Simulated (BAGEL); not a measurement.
# SiNH4 (SMILES [NH][SiH3]) at UHF/STO-3G (density fitting with qzvpp-jkfit)

Aim: the vertical doublet–quartet gap of SiNH4 at UHF/STO-3G (density fitting with qzvpp-jkfit), from 2 runs. 

The results are computed with BAGEL 1.2.2.

1 further run of the same task is left out (it didn't finish).

### Step 1. The system as given

SiNH4 has 6 atoms, charge 0, and is taken as a doublet. SMILES: `[NH][SiH3]`. Geometry: relaxed at PBE0-D4/def2-TZVP.

Bond lengths: N1–Si2 1.753 Å, N1–H3 1.023 Å, Si2–H4 1.491 Å, Si2–H5 1.491 Å, Si2–H6 1.481 Å. Angles: N1–Si2–H4 110.8°, N1–Si2–H5 109.1°, N1–Si2–H6 109.3°, Si2–N1–H3 111.9°, H4–Si2–H5 108.6°, H4–Si2–H6 109.5°, H5–Si2–H6 109.5°.

### Step 2. A single-point energy at UHF/STO-3G (density fitting with qzvpp-jkfit)

Contents of calc.json:

```json
{ "bagel": [

{
  "title": "molecule",
  "basis": "sto-3g",
  "df_basis": "qzvpp-jkfit",
  "angstrom": true,
  "geometry": [
    { "atom": "N", "xyz": [       0.592100,      -0.835200,       0.909500 ] },
    { "atom": "Si", "xyz": [      -0.203700,       0.347600,      -0.110000 ] },
    { "atom": "H", "xyz": [       0.922800,      -1.640700,       0.372700 ] },
    { "atom": "H", "xyz": [      -1.310600,      -0.282300,      -0.885500 ] },
    { "atom": "H", "xyz": [       0.789500,       0.911800,      -1.068900 ] },
    { "atom": "H", "xyz": [      -0.748100,       1.434800,       0.736200 ] }
  ]
},

{ "title": "uhf", "nopen": 1 },

{ "title": "print", "file": "orbitals.molden", "orbitals": true }

]}
```

The run is started by

```console
BAGEL_NUM_THREADS=1 BAGEL calc.json > calc.out
```

The log of the run:

```text
* using 1 threads per process

  ===============================================================
  ===============================================================

  *** Geometry ***

  { "atom" : "N", "xyz" : [      1.118907,     -1.578299,      1.718706 ] },
  { "atom" : "Si", "xyz" : [     -0.384937,      0.656869,     -0.207870 ] },
  { "atom" : "H", "xyz" : [      1.743839,     -3.100474,      0.704301 ] },
  { "atom" : "H", "xyz" : [     -2.476675,     -0.533470,     -1.673352 ] },
  { "atom" : "H", "xyz" : [      1.491939,      1.723052,     -2.019928 ] },
  { "atom" : "H", "xyz" : [     -1.413704,      2.711379,      1.391216 ] },

  Number of auxiliary basis functions:      277

  Since a DF basis is specified, we compute 2- and 3-index integrals:
    o Being stored without compression. Storage requirement is 0.001 GB

  Number of basis functions:       18
  Number of electrons      :       25

    * METHOD: MOLECULE                             0.04

  *** Open-shell HF ***

  === Nuclear Repulsion ===
    56.6744251135

      * DIIS with orbital gradients will be used.

  === UHF iteration (sto-3g) ===
      0       -341.58038765          0.03402781           0.01
      1       -341.62222779          0.00818460           0.01
      2       -341.62589520          0.00220958           0.01
      3       -341.62632514          0.00059622           0.01
      4       -341.62643602          0.00007102           0.01
      5       -341.62646650          0.00001709           0.01
      6       -341.62647383          0.00000768           0.01
      7       -341.62647618          0.00000403           0.01
      8       -341.62647664          0.00000154           0.01
      9       -341.62647665          0.00000126           0.01
     10       -341.62647665          0.00000087           0.01
     11       -341.62647665          0.00000021           0.01
     12       -341.62647665          0.00000006           0.01
     13       -341.62647665          0.00000004           0.01
     14       -341.62647665          0.00000002           0.01
     15       -341.62647665          0.00000001           0.01
    * SCF iteration converged.

    * S^2 (UHF) is 0.7588

    * Permanent dipole moment:
           (    0.096620,     0.040199,     0.613808) a.u.

    * METHOD: UHF                                  0.12

    * METHOD: PRINT                                0.00

  ===============================================================
```

Wall time 0.32 s (1 thread of Arm Neoverse V2, shared host).

### Step 3. The quartet, same level

Contents of calc.json:

```json
{ "bagel" : [

{
  "title" : "molecule",
  "basis" : "sto-3g",
  "df_basis" : "qzvpp-jkfit",
  "angstrom" : true,
  "geometry" : [
    { "atom" : "N", "xyz" : [       0.592100,      -0.835200,       0.909500 ] },
    { "atom" : "Si", "xyz" : [      -0.203700,       0.347600,      -0.110000 ] },
    { "atom" : "H", "xyz" : [       0.922800,      -1.640700,       0.372700 ] },
    { "atom" : "H", "xyz" : [      -1.310600,      -0.282300,      -0.885500 ] },
    { "atom" : "H", "xyz" : [       0.789500,       0.911800,      -1.068900 ] },
    { "atom" : "H", "xyz" : [      -0.748100,       1.434800,       0.736200 ] }
  ]
},

{
  "title" : "uhf",
  "nopen" : 3
},

{
  "title" : "print",
  "file" : "orbitals.molden",
  "orbitals" : true
}

]}
```

The run is started by

```console
BAGEL_NUM_THREADS=1 BAGEL calc.json > calc.out
```

The log of the run:

```text
* using 1 threads per process

  ===============================================================
  ===============================================================

  *** Geometry ***

  { "atom" : "N", "xyz" : [      1.118907,     -1.578299,      1.718706 ] },
  { "atom" : "Si", "xyz" : [     -0.384937,      0.656869,     -0.207870 ] },
  { "atom" : "H", "xyz" : [      1.743839,     -3.100474,      0.704301 ] },
  { "atom" : "H", "xyz" : [     -2.476675,     -0.533470,     -1.673352 ] },
  { "atom" : "H", "xyz" : [      1.491939,      1.723052,     -2.019928 ] },
  { "atom" : "H", "xyz" : [     -1.413704,      2.711379,      1.391216 ] },

  Number of auxiliary basis functions:      277

  Since a DF basis is specified, we compute 2- and 3-index integrals:
    o Being stored without compression. Storage requirement is 0.001 GB

  Number of basis functions:       18
  Number of electrons      :       25

    * METHOD: MOLECULE                             0.04

  *** Open-shell HF ***

  === Nuclear Repulsion ===
    56.6744251135

      * DIIS with orbital gradients will be used.

  === UHF iteration (sto-3g) ===
      0       -341.16682164          0.02067951           0.01
      1       -341.23203847          0.01045038           0.01
      2       -341.25654992          0.00633715           0.01
      3       -341.27458210          0.00229351           0.01
      4       -341.27925308          0.00113663           0.01
      5       -341.28123136          0.00043026           0.01
      6       -341.28152777          0.00030836           0.01
      7       -341.28169644          0.00009410           0.01
      8       -341.28170004          0.00003377           0.01
      9       -341.28170043          0.00001385           0.01
     10       -341.28170060          0.00000625           0.01
     11       -341.28170068          0.00000288           0.01
     12       -341.28170072          0.00000099           0.01
     13       -341.28170072          0.00000048           0.01
     14       -341.28170072          0.00000015           0.01
     15       -341.28170072          0.00000005           0.01
     16       -341.28170072          0.00000003           0.01
     17       -341.28170072          0.00000002           0.01
     18       -341.28170072          0.00000001           0.01
    * SCF iteration converged.

    * S^2 (UHF) is 3.7575

    * Permanent dipole moment:
           (   -0.574920,     0.927775,    -0.392566) a.u.

    * METHOD: UHF                                  0.13

    * METHOD: PRINT                                0.00

  ===============================================================
```

Wall time 0.34 s (1 thread of Arm Neoverse V2, shared host).

### Step 4. Summary of results

Level: UHF/STO-3G (density fitting with qzvpp-jkfit).

| quantity | value |
| --- | --- |
| doublet: total energy | -341.62648 Eh |
| doublet: dipole moment | 1.58 D |
| doublet: ⟨S²⟩ | 0.759 |
| quartet: total energy | -341.28170 Eh |
| quartet: dipole moment | 2.95 D |
| quartet: ⟨S²⟩ | 3.757 |
| vertical energy of the quartet above the doublet | 9.382 eV |

In words: At this shape the quartet lies 9.38 eV (216 kcal/mol) above the doublet. In a minimal basis such a difference can be off by several eV, whatever the method.
